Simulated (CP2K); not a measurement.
# GFN2-xTB run of CH3FS (SMILES FCS)

What is the energy difference between two shapes of CH3FS at GFN2-xTB? 

The calculation is run with CP2K 2026.2.

1 further run of the same task is left out (set aside as unsound or not needed).

## 1. Starting point

CH3FS has 6 atoms, charge 0, and is taken as a singlet. SMILES: `FCS`. The coordinates come from a GFN2-xTB relaxation. This is one conformer, not always the lowest.

Bond lengths: F1–C2 1.359 Å, C2–S3 1.820 Å, C2–H4 1.092 Å, C2–H5 1.093 Å, S3–H6 1.332 Å. Angles: F1–C2–S3 111.9°, F1–C2–H4 107.9°, F1–C2–H5 108.3°, S3–C2–H4 110.2°, S3–C2–H5 106.9°, C2–S3–H6 95.8°, H4–C2–H5 111.7°.

## 2. A single-point energy at GFN2-xTB

molecule.pdb

```
HETATM    1 F    MOL A   1       0.660   0.135  -1.310  1.00  0.00           F
HETATM    2 C    MOL A   1      -0.027  -0.408  -0.271  1.00  0.00           C
HETATM    3 S    MOL A   1      -0.807   0.867   0.767  1.00  0.00           S
HETATM    4 H    MOL A   1       0.674  -1.000   0.322  1.00  0.00           H
HETATM    5 H    MOL A   1      -0.833  -1.024  -0.677  1.00  0.00           H
HETATM    6 H    MOL A   1       0.332   1.430   1.168  1.00  0.00           H
END
```

job.inp

```
&GLOBAL
    PROJECT job
    RUN_TYPE ENERGY
    PRINT_LEVEL MEDIUM
&END GLOBAL

&FORCE_EVAL
    METHOD QUICKSTEP
    &DFT
        CHARGE 0
        MULTIPLICITY 1
        &QS
            METHOD XTB
            EPS_DEFAULT 1.0E-10
            &XTB
                GFN_TYPE TBLITE
                &TBLITE
                    METHOD GFN2
                &END TBLITE
                CHECK_ATOMIC_CHARGES F
            &END XTB
        &END QS
        &POISSON
            PERIODIC NONE
            POISSON_SOLVER ANALYTIC
        &END POISSON
        &SCF
            SCF_GUESS ATOMIC
            EPS_SCF 1.0E-06
            MAX_SCF 150
            ADDED_MOS 4
            &DIAGONALIZATION
                ALGORITHM STANDARD
            &END DIAGONALIZATION
            &MIXING
                METHOD DIRECT_P_MIXING
                ALPHA 0.4
            &END MIXING
            &SMEAR ON
                METHOD FERMI_DIRAC
                ELECTRONIC_TEMPERATURE [K] 300
            &END SMEAR
        &END SCF
        &PRINT
            &MOMENTS
                PERIODIC F
                REFERENCE COM
                MAX_MOMENT 1
            &END MOMENTS
            &MO ON
                ENERGIES T
                OCCUPATION_NUMBERS T
                NDIGITS 6
                &EACH
                    QS_SCF 0
                &END EACH
                ADD_LAST NUMERIC
            &END MO
            &HIRSHFELD OFF
            &END HIRSHFELD
        &END PRINT
    &END DFT
    &SUBSYS
        &CELL
            ABC [angstrom] 11.5 12.5 12.5
            PERIODIC NONE
        &END CELL
        &TOPOLOGY
            COORD_FILE_NAME molecule.pdb
            COORD_FILE_FORMAT PDB
            CONN_FILE_FORMAT OFF
            &CENTER_COORDINATES
            &END CENTER_COORDINATES
        &END TOPOLOGY
    &END SUBSYS
&END FORCE_EVAL
```

Started as:

```sh
$ OMP_NUM_THREADS=1 cp2k.psmp job.inp > job.out
```

Standard output:

```text
CP2K| version string:                                       CP2K version 2026.2
[...]
 GLOBAL| Method name                                                        CP2K
[...]
 GLOBAL| Run type                                                         ENERGY
[...]
                             - Atoms:                                          6
[...]
                             - Spherical basis functions:                     20
[...]
 Number of electrons:                                                         20
[...]
  *** SCF run converged in    11 steps ***
[...]
  Fermi energy:                                                -0.26008082979433
[...]
 TB_DIPOLE| Moment [Debye]          0.39848284      -0.93441173       1.19462008
 TB_DIPOLE| Derivative [a.u.]       0.00000000       0.00000000       0.00000000
[...]
 ENERGY| Total FORCE_EVAL ( QS ) energy [hartree]            -11.631783557685180
[...]
```

It took 0.9 s on 1 thread of Intel Xeon 6975P-C (Granite Rapids), shared host; peak memory 0.19 GiB.

## 3. The distorted shape at the same level

molecule.pdb

```
HETATM    1 F    MOL A   1       0.437   0.182  -1.407  1.00  0.00           F
HETATM    2 C    MOL A   1       0.037  -0.486  -0.332  1.00  0.00           C
HETATM    3 S    MOL A   1      -0.948   0.841   0.846  1.00  0.00           S
HETATM    4 H    MOL A   1       0.699  -0.818   0.270  1.00  0.00           H
HETATM    5 H    MOL A   1      -1.013  -1.088  -0.722  1.00  0.00           H
HETATM    6 H    MOL A   1       0.363   1.295   1.262  1.00  0.00           H
END
```

calc.inp

```
&GLOBAL
  PROJECT_NAME calc
  RUN_TYPE ENERGY
  PRINT_LEVEL MEDIUM
&END GLOBAL

&FORCE_EVAL
  METHOD QS
  &DFT
    CHARGE 0
    MULTIPLICITY 1
    &QS
      METHOD XTB
      EPS_DEFAULT 1.0E-10
      &XTB
        GFN_TYPE TBLITE
        &TBLITE
          METHOD GFN2
        &END TBLITE
        CHECK_ATOMIC_CHARGES F
      &END XTB
    &END QS
    &POISSON
      PERIODIC NONE
      POISSON_SOLVER ANALYTIC
    &END POISSON
    &SCF
      SCF_GUESS ATOMIC
      EPS_SCF 1.0E-06
      MAX_SCF 150
      ADDED_MOS 4
      &DIAGONALIZATION
        ALGORITHM STANDARD
      &END DIAGONALIZATION
      &MIXING
        METHOD DIRECT_P_MIXING
        ALPHA 0.4
      &END MIXING
      &SMEAR ON
        METHOD FERMI_DIRAC
        ELECTRONIC_TEMPERATURE [K] 300
      &END SMEAR
    &END SCF
    &PRINT
      &MOMENTS
        PERIODIC F
        REFERENCE COM
        MAX_MOMENT 1
      &END MOMENTS
      &MO ON
        ENERGIES T
        OCCUPATION_NUMBERS T
        NDIGITS 6
        &EACH
          QS_SCF 0
        &END EACH
        ADD_LAST NUMERIC
      &END MO
      &HIRSHFELD OFF
      &END HIRSHFELD
    &END PRINT
  &END DFT
  &SUBSYS
    &CELL
      ABC [angstrom] 11.7 12.4 12.7
      PERIODIC NONE
    &END CELL
    &TOPOLOGY
      COORD_FILE_NAME molecule.pdb
      COORD_FILE_FORMAT PDB
      CONN_FILE_FORMAT OFF
      &CENTER_COORDINATES
      &END CENTER_COORDINATES
    &END TOPOLOGY
  &END SUBSYS
&END FORCE_EVAL
```

Started as:

```sh
$ OMP_NUM_THREADS=1 cp2k.psmp -i calc.inp > calc.out 2>&1
```

Standard output:

```text
CP2K| version string:                                       CP2K version 2026.2
[...]
 GLOBAL| Method name                                                        CP2K
[...]
 GLOBAL| Run type                                                         ENERGY
[...]
                             - Atoms:                                          6
[...]
                             - Spherical basis functions:                     20
[...]
 Number of electrons:                                                         20
[...]
  *** SCF run converged in    12 steps ***
[...]
  Fermi energy:                                                -0.29604100754436
[...]
 TB_DIPOLE| Moment [Debye]          1.00092193      -1.39771420       0.76345138
 TB_DIPOLE| Derivative [a.u.]       0.00000000       0.00000000       0.00000000
[...]
 ENERGY| Total FORCE_EVAL ( QS ) energy [hartree]            -11.583246109514503
[...]
```

Run time: 0.89 s. Hardware: 1 thread of Intel Xeon 6975P-C (Granite Rapids), shared host; peak memory 0.19 GiB.

## 4. What came out

Level: GFN2-xTB.

```
                                                  quantity         value
                                 first shape: total energy  -11.63178 Eh
    first shape: dipole moment (from atomic charges alone)        1.57 D
                                  first shape: HOMO energy     -10.81 eV
                                  first shape: LUMO energy      -6.18 eV
                                first shape: HOMO–LUMO gap       4.63 eV
                             distorted shape: total energy  -11.58325 Eh
distorted shape: dipole moment (from atomic charges alone)        1.88 D
                              distorted shape: HOMO energy     -10.58 eV
                              distorted shape: LUMO energy      -7.16 eV
                            distorted shape: HOMO–LUMO gap       3.42 eV
                    energy change with the atoms displaced      1.321 eV
```

What this shows: With the atoms displaced the energy rises by 1.32 eV (30 kcal/mol). The dipole (first shape) comes from point charges on the atoms alone, without atomic dipoles, so it is partial. The dipole (distorted shape) comes from point charges on the atoms alone, without atomic dipoles, so it is partial.
